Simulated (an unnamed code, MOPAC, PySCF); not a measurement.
Pair of molecules: HCl (SMILES Cl) (first 2 atoms) with H2S (SMILES S); geometry from B3LYP-D3(BJ)/def2-TZVP, rigid monomers moved along the line of their centres of mass till H2···S3 is 2.15 Å.
(charge 0, multiplicity 1):
```xyz
5

Cl     0.5536     0.1862    -0.6266
H      0.4726     0.3489     0.6605
S      0.2987     0.4172     2.8013
H     -0.8325    -0.3071     2.7785
H      1.0687    -0.6743     2.9447
```

Interaction energies are E(AB) − E(A) − E(B) at the monomers' geometry in the complex; basis-set methods are counterpoise corrected. Rows marked so take none.

Cores are frozen in the correlated methods. CBS(a, b) extrapolates the correlation energy as X⁻³ and adds the Hartree–Fock energy of set b. Rows in 3-21G, 6-311+G**, 6-31G*, STO-3G carry no dispersion term and start afresh at each structure (6-31G* with six Cartesian d functions). The state that PM3, PM6 reach isn't checked.

Programs: unnamed code; MOPAC for PM3, PM6 (differences of heats of formation); PySCF for 3-21G rows, 6-311+G** rows, 6-31G* rows, STO-3G rows, the dispersion terms. Values without a source in brackets are computed.

Other levels give for the interaction energy: PBE/def2-TZVPPD -15.8; B3LYP/def2-TZVPPD -7.9; B3LYP-D3(BJ)/def2-TZVPPD -14.9; wB97M-V/def2-TZVPPD -9.7; MP2/CBS(aug-cc-pV(T+d)Z, aug-cc-pV(Q+d)Z) + ΔCCSD(T)/aug-cc-pV(T+d)Z -10.2 kJ/mol.

**Question.** What do these common cheap choices give for the same quantity: PM3, PM6, HF/STO-3G (no counterpoise), HF/3-21G (no counterpoise), HF/6-31G*, HF/6-31G* (no counterpoise), BP86/6-31G* (no counterpoise), B3LYP/6-311+G** (no counterpoise)?

**Answer.** PM3 -20.5; PM6 2.2; HF/STO-3G (no counterpoise) -25.6; HF/3-21G (no counterpoise) -4.1; HF/6-31G* 8.4; HF/6-31G* (no counterpoise) 4.7; BP86/6-31G* (no counterpoise) -14.5; B3LYP/6-311+G** (no counterpoise) -10.1 kJ/mol. They span -25.6 to 8.4 kJ/mol.
